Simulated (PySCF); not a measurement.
# How exact exchange moves a shielding

Molecule: SMILES C=CPC, C₃H₇P.

Geometry:
```
atom   x (Å)   y (Å)   z (Å)
  C1   1.984  -0.177  -0.643
  C2   1.004  -0.337   0.251
  P3  -0.268   0.885   0.703
  C4  -1.804  -0.017   0.178
  H5   2.054   0.720  -1.267
  H6   2.760  -0.937  -0.782
  H7   0.986  -1.253   0.858
  H8  -0.122   1.722  -0.445
  H9  -1.737  -0.429  -0.839
 H10  -2.659   0.673   0.237
 H11  -1.992  -0.838   0.886
```

GIAO shieldings (ppm, equivalent atoms averaged) in PySCF 2.14.0 with density-fitted response routines on the PBE0-D3(BJ)/def2-SVP geometry, basis pcSseg-2, gas phase, non-relativistic:

```csv
functional,exact exchange (%),σ(C1)
BLYP,0,46.9
BP86,0,49.9
PBE,0,49.8
PBE0,25,51.7
mPW1PW91,25,51.0
HF,100,59.4
```

Task: Fit each shielding as a line in the percentage of exact exchange.

Result: σ(C1) = 48.8 + 0.11 x (rms 1.0 ppm). The functionals also differ in their semilocal parts, which the line can't hold; Hartree–Fock has no correlation at all.

Task: What does the line predict for B3LYP (20 %), and what does the run give?

Result: σ(C1): 51.0 predicted, 48.3 computed ppm.

Run times: 7 timed runs behind this (inputs of 11 atoms) took 7.8 to 20 s of wall time each (median 14 s), on one thread of Intel Xeon 6975P-C. Of these: HF/pcSseg-2 NMR shielding, 7.8 s; PBE/pcSseg-2 NMR shielding, 20 s. This isn't a like-for-like benchmark. The hosts were shared, so the times are rough.
